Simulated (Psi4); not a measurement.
# [PO3]− (SMILES O=P(=O)[O-]): PBE/def2-SVPD

What is the vertical ionisation energy of [PO3]− at PBE/def2-SVPD? 

Program for the calculation: Psi4 1.11.

6 further runs of the same task are left out: 6 that didn't finish.

## (1) The structure to begin with

The species is [PO3]− (4 atoms), meant as a singlet with charge -1. As SMILES, `O=P(=O)[O-]`. Geometry: relaxed at GFN2-xTB.

Bond lengths: O1–P2 1.482 Å, P2–O3 1.482 Å, P2–O4 1.482 Å. Angles: O1–P2–O3 120.0°, O1–P2–O4 120.0°, O3–P2–O4 120.0°.

## (2) Energy and forces at PBE/def2-SVPD

Input file input.dat:

```
memory 1600 mb

molecule geom {
  -1 1
  O      0.579960    -0.419440    -1.297400
  P      0.000330     0.000460    -0.000130
  O     -1.057020     1.037780     0.038020
  O      0.476740    -0.618790     1.259510
  symmetry c1
  no_reorient
  no_com
}

set {
  basis def2-SVPD
  puream true
  e_convergence 1e-09
  d_convergence 1e-08
  scf_type pk
  dft_radial_points 99
  dft_spherical_points 590
}

e, wfn = gradient("pbe", return_wfn=True)
oeprop(wfn, "DIPOLE", "WIBERG_LOWDIN_INDICES", "LOWDIN_CHARGES", title="PBE")
print_variables()
```

On the command line:

```sh
$ psi4 -n 1 input.dat output.dat
```

output.dat, cut to the lines that bear on the results:

```text
[...]
  Running in c1 symmetry.
[...]
  Nuclear repulsion =  168.141609722148331
[...]
  Multiplicity = 1
[...]
  Nalpha       = 20
  Nbeta        = 20
[...]
    Number of basis functions: 93
[...]
   @RKS iter   1:  -565.93435381433676    3.39058e-01   1.31998e-02 DIIS/ADIIS
[...]
   @RKS iter  12:  -566.52349854484794   -1.36424e-12   2.57630e-09 DIIS
[...]
    Orbital Energies [Eh]
    ---------------------
    Doubly Occupied:
       1A    -76.202251     2A    -18.549084     3A    -18.549063
       4A    -18.548992     5A     -6.200855     6A     -4.425283
       7A     -4.420786     8A     -4.420781     9A     -0.747281
      10A     -0.666263    11A     -0.666093    12A     -0.246602
      13A     -0.180960    14A     -0.171400    15A     -0.171391
      16A     -0.092576    17A     -0.092519    18A     -0.079936
      19A     -0.079826    20A     -0.028500
[...]
  @RKS Final Energy:  -566.52349854484794
   => Energetics <=
    Nuclear Repulsion Energy =            168.1416097221483312
    One-Electron Energy =               -1125.4640983036126727
    Two-Electron Energy =                 439.7244930473441968
    DFT Exchange-Correlation Energy =     -48.9255030107277591
    Empirical Dispersion Energy =           0.0000000000000000
    VV10 Nonlocal Energy =                  0.0000000000000000
    Total Energy =                       -566.5234985448479392
[...]
  -Total Gradient:
     Atom            X                  Y                   Z
    ------   -----------------  -----------------  -----------------
       1       -0.021037306734     0.015149794929     0.046960496078
       2       -0.000071604372     0.000348629657    -0.000649788268
       3        0.038140631831    -0.037523759878    -0.001366764964
       4       -0.017044737884     0.022037786915    -0.044953591263
[...]
 Multipole Moments:
 ------------------------------------------------------------------------------------
     Multipole            Electronic (a.u.)      Nuclear  (a.u.)        Total (a.u.)
 ------------------------------------------------------------------------------------
 L = 1.  Multiply by 2.5417464519 to convert [e a0] to [Debye]
 Dipole X            :         -0.0041619            0.0045164            0.0003545
 Dipole Y            :         -0.0050427            0.0062361            0.0011934
 Dipole Z            :          0.0005610           -0.0017197           -0.0011587
 Magnitude           :                                                    0.0017007
[...]
```

Wall time 27 s (1 thread of Intel Xeon Platinum 8375C at 2.90GHz (Ice Lake), shared host); peak memory 0.91 GiB.

## (3) Doublet neutral PO3

Input file o3p.xyz:

```xyz
4
O3P
O      0.579960    -0.419440    -1.297400
P      0.000330     0.000460    -0.000130
O     -1.057020     1.037780     0.038020
O      0.476740    -0.618790     1.259510
```

Input file calc.py:

```python
import psi4

psi4.set_memory('1600 MB')
psi4.set_num_threads(1)
psi4.core.set_output_file('psi4.out', False)

with open('o3p.xyz') as f:
    atoms = ''.join(f.readlines()[2:])
mol = psi4.geometry('0 2\n' + atoms + 'symmetry c1')

psi4.set_options({
    'reference': 'uks',
    'puream': True,
    'e_convergence': 1e-09,
    'd_convergence': 1e-08,
    'scf_type': 'pk',
    'dft_radial_points': 99,
    'dft_spherical_points': 590,
    'maxiter': 200,
})

energy_value, wavefunction = psi4.gradient('pbe/def2-SVPD', return_wfn=True)
psi4.oeprop(wavefunction, 'DIPOLE', 'WIBERG_LOWDIN_INDICES', 'MULLIKEN_CHARGES', title='PBE')
print('gradient / Eh bohr^-1')
print(energy_value.np.round(6))
print(f'energy = {wavefunction.energy():.10f} Eh')
```

On the command line:

```sh
$ python calc.py
```

psi4.out, cut to the lines that bear on the results:

```text
[...]
  Running in c1 symmetry.
[...]
  Nuclear repulsion =  168.141609722148331
[...]
  Multiplicity = 2
[...]
  Nalpha       = 20
  Nbeta        = 19
[...]
    Number of basis functions: 93
[...]
   @UKS iter   1:  -566.04138260861043    2.32029e-01   9.79759e-03 DIIS/ADIIS
[...]
   @UKS iter  12:  -566.36351600702699   -3.21734e-11   9.65646e-09 DIIS
[...]
   @S^2 Observed:                7.542266717E-01
[...]
  @UKS Final Energy:  -566.36351600702699
   => Energetics <=
    Nuclear Repulsion Energy =            168.1416097221483312
    One-Electron Energy =               -1114.3872592967877608
    Two-Electron Energy =                 428.4615446071771885
    DFT Exchange-Correlation Energy =     -48.5794110395647536
    Empirical Dispersion Energy =           0.0000000000000000
    VV10 Nonlocal Energy =                  0.0000000000000000
    Total Energy =                       -566.3635160070269876
[...]
  -Total Gradient:
     Atom            X                  Y                   Z
    ------   -----------------  -----------------  -----------------
       1       -0.016063571052     0.011572248946     0.035801279422
       2       -0.000057199611     0.000280089695    -0.000535211567
       3        0.029075640150    -0.028604682242    -0.001069222882
       4       -0.012967972132     0.016764914968    -0.034206943460
[...]
 Multipole Moments:
 ------------------------------------------------------------------------------------
     Multipole            Electronic (a.u.)      Nuclear  (a.u.)        Total (a.u.)
 ------------------------------------------------------------------------------------
 L = 1.  Multiply by 2.5417464519 to convert [e a0] to [Debye]
 Dipole X            :          0.0010894           -0.0002466            0.0008428
 Dipole Y            :          0.0012210           -0.0003445            0.0008764
 Dipole Z            :         -0.0000144            0.0000979            0.0000835
 Magnitude           :                                                    0.0012188
[...]
```

Standard output:

```text
gradient / Eh bohr^-1
[[-1.6064e-02  1.1572e-02  3.5801e-02]
 [-5.7000e-05  2.8000e-04 -5.3500e-04]
 [ 2.9076e-02 -2.8605e-02 -1.0690e-03]
 [-1.2968e-02  1.6765e-02 -3.4207e-02]]
energy = -566.3635160070 Eh
```

It took 41 s on 1 thread of Intel Xeon Platinum 8375C at 2.90GHz (Ice Lake), shared host; peak memory 0.91 GiB.

## (4) Results

Level: PBE/def2-SVPD.

| quantity | value |
| --- | --- |
| singlet [PO3]−: total energy | -566.52350 Eh |
| singlet [PO3]−: HOMO energy | -0.78 eV |
| singlet [PO3]−: LUMO energy | 3.30 eV |
| singlet [PO3]−: HOMO–LUMO gap (to an unbound level, set by the basis) | 4.08 eV |
| singlet [PO3]−: largest force on an atom | 2.758 eV/Å |
| doublet neutral PO3: total energy | -566.36352 Eh |
| doublet neutral PO3: dipole moment | 0.00 D |
| doublet neutral PO3: HOMO energy (highest over α and β) | -9.20 eV |
| doublet neutral PO3: LUMO energy (lowest over α and β) | -8.01 eV |
| doublet neutral PO3: ⟨S²⟩ | 0.754 |
| doublet neutral PO3: largest force on an atom | 2.104 eV/Å |
| vertical detachment energy (to the doublet neutral) | 4.353 eV |

In words: Removing an electron at fixed nuclei costs 4.35 eV (100 kcal/mol). The largest force (singlet [PO3]−) is 2.76 eV/Å: the shape isn't a stationary point for this species at this level. −ε(HOMO) before ionisation, 0.78 eV, is 3.58 eV below this ionisation energy.
